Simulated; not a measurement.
**C3H4O: vertical energies of changing the electron count, by script**

What does it cost to change the electron count of C3H4O? Wanted for C3H4O: vertical energies of changing the electron count. SMILES: CC#CO.

All numbers are computed with an electronic-structure code through its Python package. Level of theory: B3LYP/6-31G*.

## (1) The system

Bond lengths: C1–C2 1.404 Å, C2–C3 1.181 Å, C3–O4 1.364 Å, C1–H5 1.141 Å, C1–H6 1.141 Å, C1–H7 1.108 Å, O4–H8 0.993 Å. Angles: C1–C2–C3 179.1°, C2–C1–H5 112.4°, C2–C1–H6 113.2°, C2–C1–H7 114.8°, H5–C1–H6 103.8°, H5–C1–H7 106.4°, H6–C1–H7 105.3°, C2–C3–O4 174.4°, C3–O4–H8 104.4°.

c3h4o.xyz, read by the script:

```xyz
8

C    -0.34810    1.20230   -0.51670
C     0.10610   -0.01100    0.02330
C     0.49950   -1.03350    0.46420
O     1.07400   -2.15940    0.97630
H    -1.14160    1.05020   -1.32270
H    -0.86510    1.87090    0.25020
H     0.44100    1.83410   -0.96940
H     0.32640   -2.81070    1.03900
```

## (2) The script

ip.py

```python
# -*- coding: utf-8 -*-
"""Vertical ionisation energy of C3H4O."""

import dft as az

BASIS_SET = "6-31G*"
XC = "b3lyp"


def single_point(molecule, charge=0, unpaired=0):
    calc = molecule.calculation().basis(gaussian=BASIS_SET).functional(XC)
    if charge:
        calc = calc.charge(charge)
    if unpaired:
        calc = calc.spin("collinear", total=unpaired)
    return calc.run(threads=1, pin="off").report["free_energy_ev"]


def main():
    mol = az.Crystal.molecule_from_extxyz("c3h4o.xyz")

    # delta-SCF style differences, no relaxation
    parent = single_point(mol, 0, 0)
    cation = single_point(mol, 1, 1)
    print(f"E(N)   = {parent:.5f} eV")
    print(f"E(N-1) = {cation:.5f} eV  (1 unpaired)")
    print(f"vertical ionisation energy {cation - parent:.3f} eV")


if __name__ == "__main__":
    main()
```

## (3) The input behind the calls

The package turns the script's settings into the engine's input (first run):

```yaml
crystal:
  periodic: [false, false, false]
  atoms:
    - { symbol: C, position_ang: [-0.3481, 1.2023, -0.5167] }
    - { symbol: C, position_ang: [0.1061, -0.011, 0.0233] }
    - { symbol: C, position_ang: [0.4995, -1.0335, 0.4642] }
    - { symbol: O, position_ang: [1.074, -2.1594, 0.9763] }
    - { symbol: H, position_ang: [-1.1416, 1.0502, -1.3227] }
    - { symbol: H, position_ang: [-0.8651, 1.8709, 0.2502] }
    - { symbol: H, position_ang: [0.441, 1.8341, -0.9694] }
    - { symbol: H, position_ang: [0.3264, -2.8107, 1.039] }
basis:
  gaussian:
    orbitals: "6-31G*"
hamiltonian:
  xc: b3lyp
```

## (4) Running it

Launch:

```console
> python ip.py
```

Output:

```text
E(N)   = -5220.44217 eV
E(N-1) = -5211.34299 eV  (1 unpaired)
vertical ionisation energy 9.099 eV
```

It took 4.9 s on 1 thread of Arm Neoverse V2, shared host; peak memory 0.2 GiB.

## (5) What changed from run to run

The engine's inputs for the other runs:

Run 2, against run 1:

```diff
@@ -16,0 +17,4 @@
+magnetization:
+  spin_polarized: true
+  initial_magnetization: 1.0
+total_charge: 1.0
```

## (6) Run by run

The 2 runs, in the order started:

```csv
run,system,unpaired or total moment,energy (eV),<S²>,SCF cycles,CPU time (s)
1,C3H4O,not set,-5220.4422,0.00,15,1
2,"C3H4O, charge +1",1,-5211.3430,0.75,36,3.5
```

Totals carry meaning only in balanced differences at one level of theory.

## (7) Outcome

| quantity | value |
| --- | --- |
| vertical ionisation energy | 9.099 eV |
| runs compared | 2 |

**Reading.** The ionisation energy is a difference of two total energies at the neutral geometry. At this unrelaxed geometry removing an electron costs 9.10 eV. Notes:
- The geometry is a force-field or estimated start, not a minimum of this method, and the basis set is short of its limit. All parts are taken at fixed geometry, without zero-point energy. At an unrelaxed start these energies can be a whole eV from those at the minimum, and a small affinity can change sign.
- b3lyp holds the VWN-RPA fit, as in Gaussian; the form of ORCA and Turbomole is b3lyp5.
